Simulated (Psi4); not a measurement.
# BSiH4 (SMILES [BH][SiH3]) at UM06-L/def2-TZVP

What is the vertical ionisation energy of BSiH4 at UM06-L/def2-TZVP? 

The calculation is run with Psi4 1.11.

1 further run of the same task is left out (set aside as unsound or not needed).

**1. The structure to begin with**

The species is BSiH4 (6 atoms), meant as a doublet with charge 0. As SMILES, `[BH][SiH3]`. The coordinates come from a GFN2-xTB relaxation.

Bond lengths: B1–Si2 1.908 Å, B1–H3 1.158 Å, Si2–H4 1.483 Å, Si2–H5 1.476 Å, Si2–H6 1.476 Å. Angles: B1–Si2–H4 119.8°, B1–Si2–H5 111.1°, B1–Si2–H6 111.7°, Si2–B1–H3 148.3°, H4–Si2–H5 103.5°, H4–Si2–H6 103.4°, H5–Si2–H6 106.3°.

**2. Energy and forces at UM06-L/def2-TZVP**

input.in

```
memory 1.6 GB

molecule system {
  0 2
  B      0.938510    -0.830080     0.651420
  Si    -0.268720     0.378400    -0.198310
  H      1.206890    -1.921260     0.929580
  H     -1.511470    -0.138420    -0.820190
  H      0.392690     1.102720    -1.300860
  H     -0.757900     1.408630     0.738360
  symmetry c1
  no_reorient
  no_com
}

set {
  basis                def2-TZVP
  reference            uks
  puream               true
  e_convergence        1e-09
  d_convergence        1e-08
  scf_type             pk
  dft_radial_points    99
  dft_spherical_points 590
  maxiter              200
}

energy_value, wavefunction = gradient("m06-l", return_wfn=True)
```

Run with:

```sh
$ psi4 input.in input.out -n 1
```

input.out:

```text
[...]
  Running in c1 symmetry.
[...]
  Nuclear repulsion =   43.128188468135619
[...]
  Multiplicity = 2
[...]
  Nalpha       = 12
  Nbeta        = 11
[...]
    Number of basis functions: 92
[...]
   @UKS iter   1:  -316.55509487911780   -4.24550e-01   4.33655e-03 DIIS/ADIIS
[...]
   @UKS iter  15:  -316.64222389839478   -3.09797e-11   7.54198e-09 DIIS
[...]
   @S^2 Observed:                7.556841292E-01
[...]
    Orbital Energies [Eh]
    ---------------------
    Alpha Occupied:
       1A    -65.803019     2A     -6.685090     3A     -5.225622
       4A     -3.534531     5A     -3.534245     6A     -3.533395
       7A     -0.531889     8A     -0.443509     9A     -0.327638
      10A     -0.325454    11A     -0.312302    12A     -0.178196
    Alpha Virtual:
      13A     -0.119551    14A      0.044328    15A      0.054889
      16A      0.062131    17A      0.067250    18A      0.098105
      19A      0.144239    20A      0.153684    21A      0.161960
      22A      0.180722    23A      0.203169    24A      0.203903
      25A      0.218317    26A      0.226719    27A      0.281676
[...]
  @UKS Final Energy:  -316.64222389839478
   => Energetics <=
    Nuclear Repulsion Energy =             43.1281884681356189
    One-Electron Energy =                -522.0401636419268243
    Two-Electron Energy =                 188.7350613516749149
    DFT Exchange-Correlation Energy =     -26.4653100762784526
    Empirical Dispersion Energy =           0.0000000000000000
    VV10 Nonlocal Energy =                  0.0000000000000000
    Total Energy =                       -316.6422238983947750
[...]
 Multipole Moments:
 ------------------------------------------------------------------------------------
     Multipole            Electronic (a.u.)      Nuclear  (a.u.)        Total (a.u.)
 ------------------------------------------------------------------------------------
 L = 1.  Multiply by 2.5417464519 to convert [e a0] to [Debye]
 Dipole X            :         -0.4301916            0.4926138            0.0624222
 Dipole Y            :         -3.2060399            3.0214264           -0.1846135
 Dipole Z            :          0.0070974            0.0522509            0.0593483
 Magnitude           :                                                    0.2037177
[...]
  -Total Gradient:
     Atom            X                  Y                   Z
    ------   -----------------  -----------------  -----------------
       1       -0.009948572850    -0.001735743755    -0.005482989522
       2        0.019697864934    -0.012351772072     0.012490643280
       3       -0.001320314036     0.009725270326    -0.001882824583
       4        0.000513585767     0.004296556378    -0.000298406781
       5       -0.005975063960     0.000437913925     0.000148635796
       6       -0.002985079679    -0.000335803214    -0.004994329404
[...]
```

It took 41 s on 1 thread of AMD EPYC 9R45 (Zen 5), shared host; peak memory 0.88 GiB.

**3. The singlet cation, same level**

bh4si.py

```python
import psi4

psi4.set_memory(1600000000)
psi4.set_num_threads(1)
psi4.core.set_output_file('psi4.out', False)

mol = psi4.geometry("""
1 1
B
Si 1 1.907844
H 1 1.157616 2 148.29837
H 2 1.482655 1 119.76199 3 2.35337
H 2 1.47571 4 103.49692 1 124.31908
H 2 1.475812 5 106.26717 4 -108.55819
units angstrom
symmetry c1
no_reorient
no_com
""")

psi4.set_options({
    'basis': 'def2-TZVP',
    'puream': True,
    'e_convergence': 1e-09,
    'd_convergence': 1e-08,
    'scf_type': 'pk',
    'dft_radial_points': 99,
    'dft_spherical_points': 590,
})

result, w = psi4.gradient('m06-l', return_wfn=True)
print('gradient / Eh bohr^-1')
print(result.np.round(6))
print(f'energy = {w.energy():.10f} Eh')
```

Run with:

```sh
$ python bh4si.py
```

psi4.out:

```text
[...]
  Running in c1 symmetry.
[...]
  Nuclear repulsion =   43.128188673615732
[...]
  Multiplicity = 1
[...]
  Nalpha       = 11
  Nbeta        = 11
[...]
    Number of basis functions: 92
[...]
   @RKS iter   1:  -316.29636063968030   -1.65816e-01   3.54073e-03 ADIIS/DIIS
[...]
   @RKS iter  11:  -316.34105391529465   -5.28644e-12   9.30680e-09 DIIS
[...]
    Orbital Energies [Eh]
    ---------------------
    Doubly Occupied:
       1A    -66.038983     2A     -7.038579     3A     -5.463239
       4A     -3.772783     5A     -3.771076     6A     -3.770851
       7A     -0.781685     8A     -0.697374     9A     -0.585699
      10A     -0.540790    11A     -0.535825
[...]
  @RKS Final Energy:  -316.34105391529465
   => Energetics <=
    Nuclear Repulsion Energy =             43.1281886736157318
    One-Electron Energy =                -516.2589477547347769
    Two-Electron Energy =                 182.9507405500332879
    DFT Exchange-Correlation Energy =     -26.1610353842089225
    Empirical Dispersion Energy =           0.0000000000000000
    VV10 Nonlocal Energy =                  0.0000000000000000
    Total Energy =                       -316.3410539152946512
[...]
 Multipole Moments:
 ------------------------------------------------------------------------------------
     Multipole            Electronic (a.u.)      Nuclear  (a.u.)        Total (a.u.)
 ------------------------------------------------------------------------------------
 L = 1.  Multiply by 2.5417464519 to convert [e a0] to [Debye]
 Dipole X            :         -0.0139176            0.0121023           -0.0018153
 Dipole Y            :         -0.4458969            0.4267998           -0.0190971
 Dipole Z            :         -3.6397023            2.2537962           -1.3859061
 Magnitude           :                                                    1.3860388
[...]
  -Total Gradient:
     Atom            X                  Y                   Z
    ------   -----------------  -----------------  -----------------
       1        0.000342597252    -0.030212995590     0.006871950637
       2       -0.000054178331     0.018968185165    -0.058469205491
       3       -0.000142265601     0.012426301791     0.016720893120
       4        0.000402090928    -0.008984606969     0.016928299567
       5       -0.003885973127     0.003778065063     0.009026718260
       6        0.003345685828     0.004034607293     0.008901664617
[...]
```

The script printed:

```text
gradient / Eh bohr^-1
[[ 3.4300e-04 -3.0213e-02  6.8720e-03]
 [-5.4000e-05  1.8968e-02 -5.8469e-02]
 [-1.4200e-04  1.2426e-02  1.6721e-02]
 [ 4.0200e-04 -8.9850e-03  1.6928e-02]
 [-3.8860e-03  3.7780e-03  9.0270e-03]
 [ 3.3460e-03  4.0350e-03  8.9020e-03]]
energy = -316.3410539153 Eh
```

Run time: 20 s. Hardware: 1 thread of AMD EPYC 9R45 (Zen 5), shared host; peak memory 0.87 GiB.

**4. Outcome**

At UM06-L/def2-TZVP:

```
                                          quantity          value
                       doublet BSiH4: total energy  -316.64222 Eh
                      doublet BSiH4: dipole moment         0.52 D
 doublet BSiH4: HOMO energy (highest over α and β)       -4.85 eV
  doublet BSiH4: LUMO energy (lowest over α and β)       -3.25 eV
                               doublet BSiH4: ⟨S²⟩          0.756
           doublet BSiH4: largest force on an atom     1.357 eV/Å
                      singlet cation: total energy  -316.34105 Eh
                       singlet cation: HOMO energy      -14.58 eV
                       singlet cation: LUMO energy      -10.97 eV
                     singlet cation: HOMO–LUMO gap        3.61 eV
          singlet cation: largest force on an atom     3.161 eV/Å
vertical ionisation energy (to the singlet cation)       8.195 eV
```

What this shows: The vertical ionisation energy comes to 8.20 eV (189 kcal/mol). The largest force (doublet BSiH4) is 1.36 eV/Å: the shape isn't a stationary point for this species at this level. Only the singlet of the ionised species was computed; a triplet could lie lower.
